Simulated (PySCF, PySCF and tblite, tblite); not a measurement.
# cyclobutanol (C4H8O): conformers and averaged spectra

Which conformers does cyclobutanol (C4H8O) (`OC1CCC1`) populate, and what do their averaged NMR parameters look like?

Computed with tblite 0.8.0 (tight binding) and PySCF 2.14.0 (DFT, with response routines of our own); each step states its level. Atoms count from 0 throughout.

### Step 1. The molecule as given

13 atoms, charge 0, multiplicity 1; geometry from: MMFF94s geometry.

Bonds of the start (Å): C1–C2 1.53, C1–C4 1.55, C1–H6 1.09, C2–C3 1.53, C2–H7 1.10, C2–H8 1.10, C3–C4 1.54, C3–H10 1.10, C3–H9 1.10, C4–H11 1.10, C4–H12 1.09, O0–C1 1.46, O0–H5 0.97.

### Step 2. GFN2-xTB relaxation, conformer 1

Job settings and geometry (Å):

```
{"job": {"xc": "GFN2-xTB", "basis": "xTB", "kind": "relax"}, "charge": 0, "multiplicity": 1}
O      2.028400    -0.103200     0.103900
C      0.765300    -0.158600    -0.620500
C     -0.188900     1.020500    -0.407900
C     -0.932700     0.187500     0.638600
C     -0.324400    -1.075100    -0.000900
H      1.780400     0.090400     1.026100
H      0.974900    -0.374800    -1.669100
H      0.254800     1.954700    -0.034700
H     -0.796500     1.248300    -1.296200
H     -2.027100     0.240700     0.634500
H     -0.583700     0.353800     1.668600
H     -0.971900    -1.544100    -0.759300
H      0.017200    -1.839700     0.699200
```

On the command line:

```bash
> OMP_NUM_THREADS=1 python ens_run.py task.json out
```

The driver reads the study from task.json and runs its stages one after another.

The log of the run:

```text
step      E/eV     max force
  0    -453.94195    1.932
  1    -454.01246    0.939
  2    -454.04308    0.691
  3    -454.05549    0.376
  4    -454.06081    0.138
  5    -454.06258    0.123
  6    -454.06473    0.133
  7    -454.06563    0.095
  8    -454.06652    0.090
  9    -454.06751    0.124
 10    -454.06887    0.161
 11    -454.07033    0.125
 12    -454.07177    0.103
 13    -454.07322    0.108
 14    -454.07492    0.141
 15    -454.07704    0.166
 16    -454.07937    0.150
 17    -454.08165    0.139
 18    -454.08380    0.115
 19    -454.08573    0.105
 20    -454.08774    0.106
 21    -454.09035    0.139
 22    -454.09425    0.137
 23    -454.09916    0.158
 24    -454.10212    0.144
 25    -454.10362    0.140
 26    -454.10674    0.183
 27    -454.10900    0.135
 28    -454.11173    0.103
 29    -454.11324    0.108
 30    -454.11521    0.093
 31    -454.11688    0.115
 32    -454.11917    0.125
 33    -454.12012    0.211
 34    -454.12315    0.119
 35    -454.12463    0.089
 36    -454.12659    0.103
 37    -454.12756    0.083
 38    -454.12905    0.094
 39    -454.13034    0.077
 40    -454.13101    0.087
 41    -454.13147    0.058
 42    -454.13188    0.057
 43    -454.13257    0.064
 44    -454.13315    0.062
 45    -454.13366    0.077
 46    -454.13404    0.074
 47    -454.13441    0.061
 48    -454.13470    0.034
 49    -454.13470    0.034
 50    -454.13478    0.023
 51    -454.13484    0.015
 52    -454.13485    0.013
 53    -454.13488    0.009
 54    -454.13489    0.006
 55    -454.13489    0.005
 56    -454.13489    0.005
 57    -454.13490    0.004
 58    -454.13490    0.002
```

Gain 0.193 eV; displacement 0.60 Å root mean square.

**GFN2-xTB relaxation, conformer 2**

Job settings and geometry (Å):

```
{"job": {"xc": "GFN2-xTB", "basis": "xTB", "kind": "relax"}, "charge": 0, "multiplicity": 1}
O      1.384000     0.097400    -1.400900
C      0.832100    -0.303100    -0.137300
C     -0.511400    -1.047300    -0.175900
C     -1.201300     0.320800     0.073000
C      0.127400     0.792400     0.700400
H      2.129400     0.666300    -1.183200
H      1.603400    -0.847100     0.434000
H     -0.768700    -1.511200    -1.127700
H     -0.650500    -1.776900     0.628100
H     -2.060700     0.292200     0.765000
H     -1.485000     0.845200    -0.835100
H      0.196900     0.646000     1.778600
H      0.399800     1.825700     0.463300
```

The log of the run:

```text
step      E/eV     max force
  0    -453.82531    1.497
  1    -453.90364    0.777
  2    -453.94104    0.457
  3    -453.96513    0.234
  4    -453.96895    0.172
  5    -453.97267    0.172
  6    -453.97586    0.180
  7    -453.97938    0.169
  8    -453.98304    0.150
  9    -453.98686    0.164
 10    -453.98981    0.150
 11    -453.99188    0.142
 12    -453.99372    0.123
 13    -453.99582    0.148
 14    -453.99774    0.143
 15    -453.99892    0.075
 16    -453.99963    0.066
 17    -454.00035    0.074
 18    -454.00134    0.116
 19    -454.00259    0.118
 20    -454.00395    0.092
 21    -454.00530    0.090
 22    -454.00671    0.110
 23    -454.00828    0.119
 24    -454.00985    0.103
 25    -454.01124    0.087
 26    -454.01255    0.098
 27    -454.01389    0.101
 28    -454.01520    0.104
 29    -454.01639    0.071
 30    -454.01743    0.071
 31    -454.01834    0.072
 32    -454.01899    0.067
 33    -454.01929    0.141
 34    -454.01976    0.063
 35    -454.02022    0.065
 36    -454.02101    0.086
 37    -454.02146    0.080
 38    -454.02210    0.063
 39    -454.02280    0.059
 40    -454.02386    0.080
 41    -454.02521    0.109
 42    -454.02675    0.144
 43    -454.02788    0.257
 44    -454.03072    0.206
 45    -454.03411    0.192
 46    -454.03735    0.296
 47    -454.04051    0.153
 48    -454.04414    0.132
 49    -454.04630    0.172
 50    -454.04835    0.139
 51    -454.05103    0.226
 52    -454.05321    0.216
 53    -454.05549    0.099
 54    -454.05673    0.127
 55    -454.05779    0.104
 56    -454.05832    0.106
 57    -454.05896    0.058
 58    -454.05954    0.078
 59    -454.06004    0.054
 60    -454.06034    0.050
 61    -454.06063    0.054
 62    -454.06096    0.060
 63    -454.06130    0.046
 64    -454.06157    0.041
 65    -454.06174    0.036
 66    -454.06174    0.036
 67    -454.06179    0.025
 68    -454.06187    0.019
 69    -454.06189    0.019
 70    -454.06193    0.013
 71    -454.06195    0.010
 72    -454.06196    0.011
 73    -454.06197    0.009
 74    -454.06198    0.007
 75    -454.06198    0.006
 76    -454.06199    0.006
 77    -454.06199    0.005
 78    -454.06200    0.004
 79    -454.06200    0.004
```

Gain 0.237 eV; displacement 0.61 Å root mean square.

### Step 3. DFT optimisation, conformer 1: PBE0-D3(BJ)/def2-SVP

Job settings and geometry (Å):

```
{"job": {"kind": "geom", "xc": "PBE0", "basis": "def2-SVP", "d3": "d3bj", "grid": 1, "maxiter": 40}, "charge": 0, "multiplicity": 1}
O      2.038620    -0.212037    -0.458976
C      0.658156    -0.167576    -0.663674
C     -0.110811     1.079611    -0.177832
C     -1.168407     0.158003     0.449773
C     -0.239800    -1.047064     0.232406
H      2.217619    -0.043883     0.473856
H      0.518497    -0.364453    -1.727956
H      0.455831     1.643247     0.562506
H     -0.455869     1.762577    -0.949993
H     -2.078218     0.098936    -0.142947
H     -1.434255     0.373414     1.482537
H     -0.679529    -1.922392    -0.238977
H      0.273778    -1.357897     1.141548
```

The log of the run:

```text
step   0  E = -231.99800172  max force = 0.012678
step   1  E = -232.00001518  max force = 0.002543
step   2  E = -232.00011385  max force = 0.001064
step   3  E = -232.00036862  max force = 0.005002
step   4  E = -232.00054551  max force = 0.004940
step   5  E = -232.00065021  max force = 0.002041
step   6  E = -232.00066982  max force = 0.000215
step   7  E = -232.00067038  max force = 0.000165
optimisation converged
```

Wall time 26 s (1 thread of Intel Xeon Platinum 8375C at 2.90GHz, shared host); peak memory 0.47 GiB.

The energy fell by 0.073 eV, and the atoms moved 0.21 Å (root mean square).

### Step 4. DFT optimisation, conformer 2: PBE0-D3(BJ)/def2-SVP

Job settings and geometry (Å):

```
{"job": {"kind": "geom", "xc": "PBE0", "basis": "def2-SVP", "d3": "d3bj", "grid": 1, "maxiter": 40}, "charge": 0, "multiplicity": 1}
O      1.702724    -0.195683    -1.093128
C      0.813815    -0.325199    -0.015995
C     -0.539667    -0.933009    -0.412762
C     -1.253566     0.198852     0.341842
C      0.081863     0.950563     0.453616
H      2.463180     0.324617    -0.813525
H      1.292521    -0.861039     0.815517
H     -0.678082    -0.881683    -1.489492
H     -0.729053    -1.947103    -0.070942
H     -1.638950    -0.117627     1.308714
H     -2.042469     0.710671    -0.204043
H      0.349493     1.325459     1.439510
H      0.173802     1.751667    -0.277039
```

The log of the run:

```text
step   0  E = -231.99777188  max force = 0.010551
step   1  E = -231.99959051  max force = 0.001902
step   2  E = -231.99967109  max force = 0.000840
step   3  E = -231.99988131  max force = 0.003020
step   4  E = -231.99999913  max force = 0.003086
step   5  E = -232.00007685  max force = 0.001528
step   6  E = -232.00009924  max force = 0.000290
step   7  E = -232.00009997  max force = 0.000231
optimisation converged
```

Run time: 26 s. Hardware: 1 thread of Intel Xeon Platinum 8375C at 2.90GHz, shared host; peak memory 0.47 GiB.

Relaxing gained 0.063 eV and moved the atoms by 0.20 Å on average (rms).

### Step 5. Shieldings, conformer 1: PBE0/pcSseg-1 in dichloromethane

Job settings and geometry (Å):

```
{"job": {"xc": "PBE0", "basis": "pcSseg-1", "solvent": "dichloromethane", "kind": "nmr", "pop": true}, "charge": 0, "multiplicity": 1}
O      2.006513    -0.265553    -0.687578
C      0.621855    -0.165387    -0.664961
C     -0.070018     1.090611    -0.099655
C     -1.198637     0.168093     0.397950
C     -0.215112    -1.014213     0.312063
H      2.329408    -0.109584     0.206587
H      0.285663    -0.344631    -1.699660
H      0.512595     1.493470     0.746666
H     -0.309814     1.917918    -0.784444
H     -2.005782     0.078606    -0.345076
H     -1.651719     0.390402     1.374539
H     -0.579478    -1.998729    -0.017873
H      0.331243    -1.142787     1.262334
```

The log of the run:

```text
coarse grid: 10392 points
cycle   1  E = -232.0286186458  dE =  5.811e-01  |g| = 6.007e-01  |ddm| = 3.044e+00
cycle   2  E = -231.9933016081  dE =  3.532e-02  |g| = 7.651e-01  |ddm| = 9.420e-01
cycle   3  E = -232.0975844724  dE = -1.043e-01  |g| = 5.888e-02  |ddm| = 5.599e-01
cycle   4  E = -232.0981118640  dE = -5.274e-04  |g| = 2.960e-02  |ddm| = 6.042e-02
cycle   5  E = -232.0983129569  dE = -2.011e-04  |g| = 3.719e-03  |ddm| = 2.504e-02
cycle   6  E = -232.0983158414  dE = -2.884e-06  |g| = 4.808e-04  |ddm| = 3.452e-03
final grid: 99016 points
cycle   7  E = -232.1398835320  dE = -2.770e-05  |g| = 9.444e-03  |ddm| = 2.343e-02
cycle   8  E = -232.1398655173  dE =  1.801e-05  |g| = 1.346e-02  |ddm| = 1.615e-02
cycle   9  E = -232.1399029761  dE = -3.746e-05  |g| = 7.359e-04  |ddm| = 9.231e-03
cycle  10  E = -232.1399030779  dE = -1.018e-07  |g| = 1.930e-04  |ddm| = 6.613e-04
cycle  11  E = -232.1399030851  dE = -7.166e-09  |g| = 2.604e-05  |ddm| = 1.612e-04
cycle  12  E = -232.1399030852  dE = -1.391e-10  |g| = 4.815e-06  |ddm| = 3.049e-05
converged SCF energy = -232.1399030852

GIAO shielding tensors (ppm)
atom      isotropic    diamagn.    paramagn.     s11        s22        s33       span
  0 O      255.621     388.911    -133.290    232.334    256.124    278.406     46.072
  1 C      115.996     244.469    -128.474     84.970    106.872    156.145     71.175
  2 C      147.482     250.871    -103.388    129.862    141.517    171.069     41.207
  3 C      172.570     248.980     -76.410    158.741    178.755    180.215     21.474
  4 C      147.474     250.825    -103.351    129.867    141.506    171.049     41.182
  5 H       30.378      32.072      -1.695     22.367     29.041     39.724     17.357
  6 H       27.432      29.934      -2.502     23.720     28.189     30.388      6.668
  7 H       29.666      30.989      -1.324     27.519     28.077     33.402      5.883
  8 H       29.024      29.902      -0.878     25.648     26.107     35.317      9.669
  9 H       30.003      30.039      -0.036     26.652     27.280     36.078      9.426
 10 H       29.840      29.432       0.408     25.778     26.776     36.965     11.186
 11 H       29.025      29.912      -0.887     25.650     26.109     35.318      9.668
 12 H       29.666      30.993      -1.327     27.522     28.078     33.399      5.878
```

Run time: 8.7 s. Hardware: 1 thread of Intel Xeon Platinum 8375C at 2.90GHz, shared host; peak memory 0.67 GiB.

Key values: HOMO -7.56 eV, LUMO 1.70 eV; dipole 1.89 D.

### Step 6. Single-point energy, conformer 1: CAM-B3LYP/def2-TZVP in dichloromethane

Changed since step 5:

```diff
@@ -1,2 +1,2 @@
-{"job": {"xc": "PBE0", "basis": "pcSseg-1", "solvent": "dichloromethane", "kind": "nmr", "pop": true}, "charge": 0, "multiplicity": 1}
+{"job": {"xc": "CAM-B3LYP", "basis": "def2-TZVP", "solvent": "dichloromethane", "kind": "sp"}, "charge": 0, "multiplicity": 1}
 O      2.006513    -0.265553    -0.687578
```

The log of the run:

```text
coarse grid: 10392 points
cycle   1  E = -232.3421416734  dE =  7.153e-01  |g| = 6.237e-01  |ddm| = 2.503e+00
cycle   2  E = -232.3243076295  dE =  1.783e-02  |g| = 7.397e-01  |ddm| = 8.489e-01
cycle   3  E = -232.4128569528  dE = -8.855e-02  |g| = 5.715e-02  |ddm| = 4.998e-01
cycle   4  E = -232.4133529674  dE = -4.960e-04  |g| = 2.909e-02  |ddm| = 5.828e-02
cycle   5  E = -232.4135461238  dE = -1.932e-04  |g| = 4.386e-03  |ddm| = 2.371e-02
cycle   6  E = -232.4135506612  dE = -4.537e-06  |g| = 4.733e-04  |ddm| = 5.486e-03
final grid: 99016 points
cycle   7  E = -232.4094715324  dE = -4.819e-05  |g| = 3.770e-03  |ddm| = 3.799e-02
cycle   8  E = -232.4094721394  dE = -6.069e-07  |g| = 3.424e-03  |ddm| = 6.651e-03
cycle   9  E = -232.4094749212  dE = -2.782e-06  |g| = 3.346e-04  |ddm| = 2.741e-03
cycle  10  E = -232.4094749365  dE = -1.527e-08  |g| = 2.342e-04  |ddm| = 4.049e-04
cycle  11  E = -232.4094749451  dE = -8.641e-09  |g| = 3.465e-05  |ddm| = 1.768e-04
cycle  12  E = -232.4094749454  dE = -2.506e-10  |g| = 4.064e-06  |ddm| = 4.736e-05
converged SCF energy = -232.4094749454
```

Run time: 9.2 s. Hardware: 1 thread of Intel Xeon Platinum 8375C at 2.90GHz, shared host; peak memory 0.82 GiB.

Key values: HOMO -9.02 eV, LUMO 2.25 eV; dipole 2.01 D.

### Step 7. Shieldings, conformer 2: PBE0/pcSseg-1 in dichloromethane

Job settings and geometry (Å):

```
{"job": {"xc": "PBE0", "basis": "pcSseg-1", "solvent": "dichloromethane", "kind": "nmr", "pop": false}, "charge": 0, "multiplicity": 1}
O      1.827747    -0.369238    -0.867020
C      0.776776    -0.340090     0.047008
C     -0.556654    -0.866785    -0.487271
C     -1.262362     0.233389     0.328056
C      0.074961     0.996954     0.365590
H      2.621149    -0.045485    -0.428513
H      1.042031    -0.862447     0.988797
H     -0.609778    -0.660974    -1.567770
H     -0.815903    -1.921127    -0.309938
H     -1.557452    -0.123276     1.326976
H     -2.127464     0.735203    -0.128557
H      0.353186     1.541712     1.281219
H      0.175525     1.668974    -0.501164
```

The log of the run:

```text
coarse grid: 10392 points
cycle   1  E = -232.0257695777  dE =  5.851e-01  |g| = 6.076e-01  |ddm| = 3.049e+00
cycle   2  E = -231.9845626438  dE =  4.121e-02  |g| = 7.881e-01  |ddm| = 1.106e+00
cycle   3  E = -232.0966990660  dE = -1.121e-01  |g| = 5.417e-02  |ddm| = 6.746e-01
cycle   4  E = -232.0971067393  dE = -4.077e-04  |g| = 2.973e-02  |ddm| = 5.797e-02
cycle   5  E = -232.0973094694  dE = -2.027e-04  |g| = 3.371e-03  |ddm| = 2.557e-02
cycle   6  E = -232.0973118423  dE = -2.373e-06  |g| = 4.433e-04  |ddm| = 2.984e-03
final grid: 99016 points
cycle   7  E = -232.1387828964  dE = -2.549e-05  |g| = 9.531e-03  |ddm| = 2.536e-02
cycle   8  E = -232.1387655617  dE =  1.733e-05  |g| = 1.339e-02  |ddm| = 1.675e-02
cycle   9  E = -232.1388025444  dE = -3.698e-05  |g| = 6.965e-04  |ddm| = 9.693e-03
cycle  10  E = -232.1388026360  dE = -9.161e-08  |g| = 1.896e-04  |ddm| = 6.828e-04
cycle  11  E = -232.1388026429  dE = -6.879e-09  |g| = 2.384e-05  |ddm| = 1.625e-04
cycle  12  E = -232.1388026430  dE = -1.190e-10  |g| = 3.383e-06  |ddm| = 2.683e-05
converged SCF energy = -232.1388026430

GIAO shielding tensors (ppm)
atom      isotropic    diamagn.    paramagn.     s11        s22        s33       span
  0 O      273.441     387.448    -114.007    238.944    262.428    318.953     80.009
  1 C      116.481     244.612    -128.130     88.041    105.039    156.364     68.322
  2 C      152.199     249.256     -97.056    137.273    146.874    172.451     35.178
  3 C      172.147     248.733     -76.587    157.669    177.451    181.320     23.651
  4 C      149.001     250.344    -101.342    135.055    140.014    171.935     36.880
  5 H       29.938      30.406      -0.469     21.052     25.857     42.904     21.852
  6 H       27.092      30.497      -3.405     22.990     27.939     30.348      7.358
  7 H       29.458      30.123      -0.665     27.292     27.908     33.174      5.882
  8 H       29.105      29.486      -0.381     25.621     26.082     35.611      9.990
  9 H       29.899      29.896       0.003     26.676     27.210     35.812      9.136
 10 H       29.709      29.113       0.596     25.693     26.648     36.785     11.092
 11 H       29.170      30.117      -0.948     25.808     26.423     35.278      9.470
 12 H       29.574      30.429      -0.854     27.420     27.974     33.329      5.909
```

Run time: 7.5 s. Hardware: 1 thread of Intel Xeon Platinum 8375C at 2.90GHz, shared host; peak memory 0.67 GiB.

Key values: HOMO -7.51 eV, LUMO 1.60 eV; dipole 1.88 D.

### Step 8. Single-point energy, conformer 2: CAM-B3LYP/def2-TZVP in dichloromethane

Changed since step 7:

```diff
@@ -1,2 +1,2 @@
-{"job": {"xc": "PBE0", "basis": "pcSseg-1", "solvent": "dichloromethane", "kind": "nmr", "pop": false}, "charge": 0, "multiplicity": 1}
+{"job": {"xc": "CAM-B3LYP", "basis": "def2-TZVP", "solvent": "dichloromethane", "kind": "sp"}, "charge": 0, "multiplicity": 1}
 O      1.827747    -0.369238    -0.867020
```

The log of the run:

```text
coarse grid: 10392 points
cycle   1  E = -232.3399703546  dE =  7.180e-01  |g| = 6.289e-01  |ddm| = 2.553e+00
cycle   2  E = -232.3192004986  dE =  2.077e-02  |g| = 7.541e-01  |ddm| = 2.757e+00
cycle   3  E = -232.4122801970  dE = -9.308e-02  |g| = 5.397e-02  |ddm| = 1.853e+00
cycle   4  E = -232.4127041413  dE = -4.239e-04  |g| = 2.894e-02  |ddm| = 8.758e-02
cycle   5  E = -232.4128936960  dE = -1.896e-04  |g| = 4.096e-03  |ddm| = 2.625e-02
cycle   6  E = -232.4128977232  dE = -4.027e-06  |g| = 4.365e-04  |ddm| = 5.009e-03
final grid: 99016 points
cycle   7  E = -232.4087711313  dE = -4.975e-05  |g| = 3.807e-03  |ddm| = 4.820e-02
cycle   8  E = -232.4087716593  dE = -5.281e-07  |g| = 3.493e-03  |ddm| = 9.538e-03
cycle   9  E = -232.4087745354  dE = -2.876e-06  |g| = 3.512e-04  |ddm| = 2.758e-03
cycle  10  E = -232.4087745524  dE = -1.702e-08  |g| = 2.316e-04  |ddm| = 5.282e-04
cycle  11  E = -232.4087745609  dE = -8.509e-09  |g| = 3.636e-05  |ddm| = 5.394e-04
cycle  12  E = -232.4087745612  dE = -2.819e-10  |g| = 4.274e-06  |ddm| = 6.254e-05
converged SCF energy = -232.4087745612
```

Run time: 10 s. Hardware: 1 thread of Intel Xeon Platinum 8375C at 2.90GHz, shared host; peak memory 0.82 GiB.

This run: HOMO -8.99 eV, LUMO 2.17 eV; dipole 1.94 D.

### Step 9. Couplings, conformer 1: B3LYP/6-31G*+pcJ-1

Job settings and geometry (Å):

```
{"job": {"xc": "B3LYP", "basis": {"default": "6-31G*", "H": "pcJ-1"}, "nuclei": ["H", "F", "P", "Si", "B"], "kind": "j"}, "charge": 0, "multiplicity": 1}
O      2.006513    -0.265553    -0.687578
C      0.621855    -0.165387    -0.664961
C     -0.070018     1.090611    -0.099655
C     -1.198637     0.168093     0.397950
C     -0.215112    -1.014213     0.312063
H      2.329408    -0.109584     0.206587
H      0.285663    -0.344631    -1.699660
H      0.512595     1.493470     0.746666
H     -0.309814     1.917918    -0.784444
H     -2.005782     0.078606    -0.345076
H     -1.651719     0.390402     1.374539
H     -0.579478    -1.998729    -0.017873
H      0.331243    -1.142787     1.262334
```

The log of the run:

```text
coarse grid: 10392 points
cycle   1  E = -232.3813446367  dE =  5.739e-01  |g| = 6.855e-01  |ddm| = 2.929e+00
cycle   2  E = -232.3047199866  dE =  7.662e-02  |g| = 9.421e-01  |ddm| = 1.340e+00
cycle   3  E = -232.4780543722  dE = -1.733e-01  |g| = 7.964e-02  |ddm| = 8.250e-01
cycle   4  E = -232.4791440365  dE = -1.090e-03  |g| = 3.807e-02  |ddm| = 9.554e-02
cycle   5  E = -232.4794897122  dE = -3.457e-04  |g| = 4.777e-03  |ddm| = 3.725e-02
cycle   6  E = -232.4794946425  dE = -4.930e-06  |g| = 9.799e-04  |ddm| = 5.825e-03
final grid: 99016 points
cycle   7  E = -232.4391429086  dE = -3.249e-05  |g| = 6.179e-03  |ddm| = 1.958e-02
cycle   8  E = -232.4391360591  dE =  6.850e-06  |g| = 8.115e-03  |ddm| = 1.276e-02
cycle   9  E = -232.4391527974  dE = -1.674e-05  |g| = 6.608e-04  |ddm| = 7.501e-03
cycle  10  E = -232.4391528678  dE = -7.046e-08  |g| = 2.476e-04  |ddm| = 6.750e-04
cycle  11  E = -232.4391528788  dE = -1.097e-08  |g| = 2.697e-05  |ddm| = 1.968e-04
cycle  12  E = -232.4391528790  dE = -1.610e-10  |g| = 6.851e-06  |ddm| = 3.609e-05
converged SCF energy = -232.4391528790

Indirect spin-spin couplings (Hz)
  i      j    bonds     total        FC       PSO       DSO        SD
  5 H    6 H    3     16.614    18.077     3.085    -4.549         -
  5 H    7 H    4      0.435    -0.152    -1.221     1.808         -
  5 H    8 H    4     -0.562    -0.094     1.010    -1.478         -
  5 H    9 H    5     -0.496     0.058     1.205    -1.760         -
  5 H   10 H    5     -0.501    -0.244     0.532    -0.790         -
  5 H   11 H    4     -0.561    -0.090     1.016    -1.486         -
  5 H   12 H    4      0.432    -0.150    -1.213     1.795         -
  6 H    7 H    3      8.513     9.401     1.787    -2.675         -
  6 H    8 H    3      7.554     7.478     0.100    -0.024         -
  6 H    9 H    4      0.155    -0.064    -0.354     0.573         -
  6 H   10 H    4     -2.054    -1.382     1.489    -2.162         -
  6 H   11 H    3      7.546     7.471     0.101    -0.026         -
  6 H   12 H    3      8.520     9.407     1.787    -2.675         -
  7 H    8 H    2    -12.196   -11.876     1.849    -2.169         -
  7 H    9 H    3     11.105    11.959     1.807    -2.661         -
  7 H   10 H    3     10.342    10.319     0.154    -0.130         -
  7 H   11 H    4     -1.638    -0.917     1.478    -2.199         -
  8 H    9 H    3      8.315     8.336     0.230    -0.250         -
  8 H   10 H    3      0.962     1.516     1.183    -1.737         -
  8 H   11 H    4      5.444     6.062     1.375    -1.993         -
  8 H   12 H    4     -1.637    -0.916     1.478    -2.199         -
  9 H   10 H    2    -12.585   -12.205     1.952    -2.332         -
  9 H   11 H    3      8.306     8.327     0.231    -0.252         -
  9 H   12 H    3     11.122    11.977     1.807    -2.662         -
 10 H   11 H    3      0.959     1.513     1.183    -1.737         -
 10 H   12 H    3     10.344    10.320     0.154    -0.130         -
 11 H   12 H    2    -12.194   -11.874     1.849    -2.169         -
```

It took 8.4 s on 1 thread of Intel Xeon Platinum 8375C at 2.90GHz, shared host; peak memory 0.76 GiB.

In short: HOMO -7.05 eV, LUMO 1.21 eV; dipole 1.46 D.

[end of part 1 of 2]
